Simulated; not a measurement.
**What a trial cell of Te3Se relaxes into**

Theory: DFT PBE, scalar-relativistic, plane waves, PAW. Cutoff 420 eV, Γ-centred k mesh, Gaussian smearing, no spin polarisation in the final step.

Te3Se was placed on the Li3N structure type (P6/mmm, No. 191), with Se in place of N, Te in place of Li, at a guessed volume.

```
Te Se
1.0
     5.05218    0.00000    0.00000
    -2.52609    4.37532    0.00000
     0.00000    0.00000    5.33205
Te Se
3 1
Direct
  0.00000 0.00000 0.50000
  0.33333 0.66667 0.00000
  0.66667 0.33333 0.00000
  0.00000 0.00000 0.00000
```

Cell and atoms relax at zero pressure; the relaxation can't lower the symmetry of the start. After a coarse first stage the cell is made exact in the group found at 0.06 Å.

Formation energies are uncorrected and refer to the elements' standard structures at the same level.

Q: Which crystal results?

A: It keeps P6/mmm (No. 191). The result has the Li3N structure. Conventional cell: a = 5.388 Å, c = 5.571 Å. Around Te on Wyckoff site b (1 atom of the primitive cell) lie 2 Se at 2.79 Å; around Te on Wyckoff site c (2 atoms of the primitive cell) lie 3 Se at 3.11 Å and 3 Te at 3.11 Å; around Se lie 2 Te at 2.79 Å and 6 Te at 3.11 Å.

```
Te Se
1.0
     5.38834    0.00000    0.00000
    -2.69417    4.66644    0.00000
     0.00000    0.00000    5.57079
Te Se
3 1
Cartesian
  0.0000 0.0000 2.7854
  0.0000 3.1110 0.0000
  2.6942 1.5555 0.0000
  0.0000 0.0000 0.0000
```

Q: What are its volume, energy, density and gap?

A: The volume per atom is 35.02 Å³ and the density is 5.47 g/cm³. The energy over the elements is 0.53 eV/atom and the gap on the 12×12×8 mesh is 0 eV (a metal).

The final run used a 12×12×8 mesh on its 4-atom cell and 0.10 eV smearing. For metals, differences of a few meV/atom aren't resolved. Spin–orbit coupling is left out. A structure relaxed within its symmetry needn't be a true minimum.

Cost: 3 runs of about 1.4 core-minutes in all, on Intel Xeon 6975P-C (Granite Rapids) (shared hosts).